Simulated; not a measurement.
Input file:

```yaml
crystal:
  periodic: [false, false, false]
  atoms:
    - {symbol: Ge, position_ang: [0.000000, 0.000000, 0.000000]}
    - {symbol: N, position_ang: [0.000000, 0.000000, 1.821500]}
basis:
  gaussian: {orbitals: cc-pVDZ}
total_charge: -1
magnetization: {spin_polarized: false, initial_magnetization: 4}
correlation: {method: fic_mrcisd_q, electrons: outside_noble_gas, active_space: {window: {electrons: 4, orbitals: 6}}}
```

```sh
$ dft run in.yaml --threads 1 --pin off --events-out ev --progress --plain --max-ram 2393MiB
```

Output:

```
465 factors; integrals over basis functions are off by at most 4.2e-4 eV
mean field evaluation 1: about -57947.5341 eV, gradient 2.1e1 eV
mean field evaluation 2: about -57947.5419 eV, gradient 2.1e1 eV
mean field evaluation 4: about -57949.7531 eV, gradient 2.4e0 eV
mean field evaluation 8: about -57949.9125 eV, gradient 1.1e-1 eV
mean field evaluation 16: about -57949.9132 eV, gradient 9.1e-4 eV
mean field evaluation 32: about -57950.8463 eV, gradient 1.2e-2 eV
mean field evaluation 64: about -57949.8234 eV, gradient 2.3e0 eV
mean field -57950.84625613 eV, -2129.6543194185 hartree, gradient 2.1e-6 eV, S^2 6.000000; 7 other end points of the search recorded, 0 dependent functions left out
reference -57950.84625613 eV, -2129.6543194185 hartree; 22, 18 occupied and 19, 23 virtual orbitals, 465 factors
state -57950.96325455 eV, -2129.6586190311 hartree
contracted CI cycle   1: correlation 0.00000000 eV, 0.0000000000 hartree, residual 1.84e1 eV
contracted CI cycle   2: correlation -4.59636993 eV, -0.1689134794 hartree, residual 2.38e0 eV
contracted CI cycle   3: correlation -4.69392496 eV, -0.1724985604 hartree, residual 5.79e-1 eV
contracted CI cycle   4: correlation -4.70036236 eV, -0.1727351308 hartree, residual 1.69e-1 eV
contracted CI cycle   5: correlation -4.70104649 eV, -0.1727602720 hartree, residual 5.42e-2 eV
contracted CI cycle   6: correlation -4.70111612 eV, -0.1727628308 hartree, residual 1.93e-2 eV
contracted CI cycle   7: correlation -4.70112447 eV, -0.1727631379 hartree, residual 6.76e-3 eV
contracted CI cycle   8: correlation -4.70112541 eV, -0.1727631725 hartree, residual 2.18e-3 eV
contracted CI cycle   9: correlation -4.70112553 eV, -0.1727631768 hartree, residual 8.11e-4 eV
state -57950.96325455 eV, -2129.6586190311 hartree; corrected -57956.07212277 eV, -2129.8463664753 hartree
Total energy: -57956.07212277 eV, -2129.8463664753 hartree
```

Natural occupations: 1.0000 1.0000 0.9978 0.9978 0.0022 0.0022.

Ran on 1 thread of Intel Xeon 6975P-C, shared host: 3.4 s wall, 0.12 GiB peak host memory.
